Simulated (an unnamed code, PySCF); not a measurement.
Wanted: the gas-phase enthalpy of formation of CCC([SiH3])[SiH3] at 298 K. Reaction (SMILES): CCC([SiH3])[SiH3] + 3 C (CH4) -> 2 CC (C2H6) + 2 C[SiH3] [methylsilane]; bond separation energy.

Each molecule is optimised on its own at B3LYP-D3(BJ)/def2-TZVP (unnamed code), one conformer each, not searched for the lowest. Cores are frozen in the correlated levels unless marked. Open shells are spin-unrestricted. No spin-orbit coupling. Non-relativistic. CBS marks a two-point X^-3 extrapolation of the correlation energy; Hartree-Fock from the larger set. The bracket is a focal-point correction in the basis named. Thermal terms are rigid-rotor harmonic-oscillator values from B3LYP-D3(BJ) frequencies (unnamed code or PySCF) at 298.15 K and 1 atm. 1 Eh = 627.5095 kcal/mol. PBE is always shown; the other two functionals were drawn at random. The atomisation route leaves out scalar relativity and anharmonic zero-point terms, the atoms' spin-orbit terms, and in the frozen-core level the core correlation. Atomic data: G2/97 table in ASE, which holds older values for B and Si.

Tabulated enthalpies of formation of the partners: C (CH4) -17.8 kcal/mol, ATcT 1.112; CC (C2H6) -20.0 kcal/mol, ATcT 1.112; C[SiH3] -7.0 kcal/mol, G2/97 table. G2/97 and CRC values are older and not checked against later work.

```tsv
level	computed ΔH of the reaction (kcal/mol)	ΔHf by atomisation and measured atoms (kcal/mol)
PBE/def2-TZVPD (unnamed code)	0.6	1.6
r2SCAN-D4/def2-TZVPD (unnamed code + dftd4)	3.3	-4.3
PBE0-D4/def2-TZVPD (unnamed code + dftd4)	3.2	-2.0
RI-MP2/CBS(cc-pV(T+d)Z,cc-pV(Q+d)Z)+[CCSD(T)-MP2]/cc-pV(T+d)Z (unnamed code)	3.8	-8.0
```

### Question
Derive ΔHf from the reaction at each level, and compare how far the levels part by the two routes.

### Answer

The partners sum to -0.6 kcal/mol (products minus other reactants), so ΔHf = (-0.6 - ΔH):
- PBE/def2-TZVPD: -1.2
- r2SCAN-D4/def2-TZVPD: -3.9
- PBE0-D4/def2-TZVPD: -3.8
- RI-MP2/CBS(cc-pV(T+d)Z,cc-pV(Q+d)Z)+[CCSD(T)-MP2]/cc-pV(T+d)Z: -4.4
All levels span 3.2 kcal/mol by the reaction and 9.6 by atomisation; without PBE they span 0.6 and 6.0. The target has no sound value in the tables used.
